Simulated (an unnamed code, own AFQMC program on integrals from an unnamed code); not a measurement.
YCH3Cl2, singlet in def2-TZVP, levels against AFQMC with the constraint released

| atom | x (Å) | y (Å) | z (Å) |
| --- | --- | --- | --- |
| C | -0.1232 | 1.1084 | -0.0387 |
| Y | 0.1376 | -1.1848 | 0.1011 |
| Cl | 2.3575 | -2.0038 | 0.7647 |
| Cl | -1.8201 | -2.4981 | -0.5889 |
| H | -1.0615 | 1.4515 | 0.4391 |
| H | 0.7021 | 1.6865 | 0.4167 |
| H | -0.1925 | 1.4402 | -1.0940 |

Basis def2-TZVP with its core potentials. Only valence electrons are correlated. The unnamed code and our own AFQMC program on the same integrals; the CISD trial comes from CCSD amplitudes, and released means the phaseless constraint is let go. Error bars are statistical, one sigma. No spin–orbit coupling. The metal's outer-core s and p shells are frozen, which shifts wave-function levels against functionals.

Determinant: RHF, the one that the program's search chose, which needn't be the lowest solution. The geometry is a PBE0/def2-SVP stationary point of this or a neighbouring charge and spin state.

No full CI on the walks' own integrals is used here. The released AFQMC energy serves as the reference, which it does only where one determinant dominates, the energy is flat over the last release times and near the phaseless one (40 meV or 2 meV an electron, half that with transition metals). On small molecules, where full CI could be run and the noise was under 10 meV, such values lay within 10 meV of it in 19 cases of 20, a flattering rate, since the rule was set on those same cases; what remains of the bias isn't in the error bar.

Cautions: no spin-orbit coupling; outer-core shells of the metal frozen; the released value is read at 0.90 1/Eh with a noise of 17 meV, more than in the cases checked (meV from the phaseless value at times in 1/Eh: -20 ± 11 at 0.21, -5 ± 19 at 0.42, -8 ± 20 at 0.63, -11 ± 17 at 0.90); released reference can be 30 meV off for metals.

```
T1 diagnostic                               : 0.0093
weight of the determinant in the CISD state : 0.784
size of the correlated space                : 24 electrons in 148 orbitals
```

```tsv
level	correlation energy (eV)
MP2	-16.4526
CCSD	-17.8002
CCSD(T)	-18.5082
```

Question: Estimate where AFQMC with the constraint released lies against CCSD(T) on the same integrals.

Answer: 6.1 ± 1.6 kJ/mol below CCSD(T).

Reference: AFQMC with the constraint released, correlation energy -18.571 ± 0.017 eV.

```json
{"level": "CCSD(T)", "E − E(reference) (kJ/mol)": "6.1 ± 1.6", "share of correlation (%)": "99.66"}
{"level": "ph-AFQMC/CISD", "E − E(reference) (kJ/mol)": "1.1 ± 2.0", "share of correlation (%)": "99.94"}
```

Released energies are given only where the last usable release times agree within the noise; a slower fall can still hide under it.

Wall time with 7 atoms in the input: CCSD(T)/def2-TZVP in the unnamed code, 4.9 s on one NVIDIA H100 GPU, with one thread of AMD EPYC 7R13 (Zen 3). The hosts and some GPUs were shared, and the unnamed code was a development build.
